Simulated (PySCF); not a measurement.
An unknown shows these calculated signals:

$^{1}$H NMR (400 MHz, computed): δ 6.54 (m, 2H), 6.35 (m, 2H), 3.75 (s, 3H).

$^{13}$C{$^{1}$H} NMR (computed): δ 123.8 (CH), 114.5 (CH), 36.8 (CH3).

Theoretical values (PySCF): structure optimised with GFN2-xTB, B3LYP/pcJ-1 coupling constants (spin–dipole term only in couplings to heteroatoms), NMR shieldings at PBE0/pcSseg-1/GIAO. In vacuum, relativity neglected, one averaged value for each set of equivalent atoms, a single conformation.

Shifts are taken against calculated references (same method and geometry level): $^{1}$H (σ = 31.72 ppm), $^{13}$C (σ = 186.93 ppm) vs TMS.

Problem. Which of these does the molecule contain: a heteroaromatic ring, a benzene ring, an amide, an N-methyl group, a nitrile?

Solution. 
- A heteroaromatic ring: yes.
- A benzene ring: no.
- An amide: no.
- An N-methyl group: yes (δC 36.8; δH 3.75 (s)).
- A nitrile: no.

The data belong to 1-methylpyrrole (SMILES Cn1cccc1); they needn't prove each group on their own.

Carbon signals by region: 2 in the sp2 and nitrile region (100–160 ppm), 1 below 50 ppm.

Splittings below 1 Hz are ignored in the labels, and close J values are merged. Couplings among chemically equivalent protons are left out too, so labels in AA′BB′ or AA′XX′ sets are apparent multiplicities. Unscaled 3J(H,H) at this level run about 10 % above measured values. Shifts are as computed. Against solution values, carbons near 30 ppm lie about +3 ppm off and those near 130 ppm about +5 ppm. Of 1211 compounds with measured shifts, 218 miss one by over three times the rms of a fit or turn the order of signals round; such compounds aren't used in these exercises.

Wall time of the runs with 13 atoms in the input: PBE0/pcSseg-1 NMR shielding, 18 s; B3LYP/pcJ-1 indirect spin-spin coupling, 47 s. They ran on one thread (processor not recorded). This isn't a like-for-like benchmark.
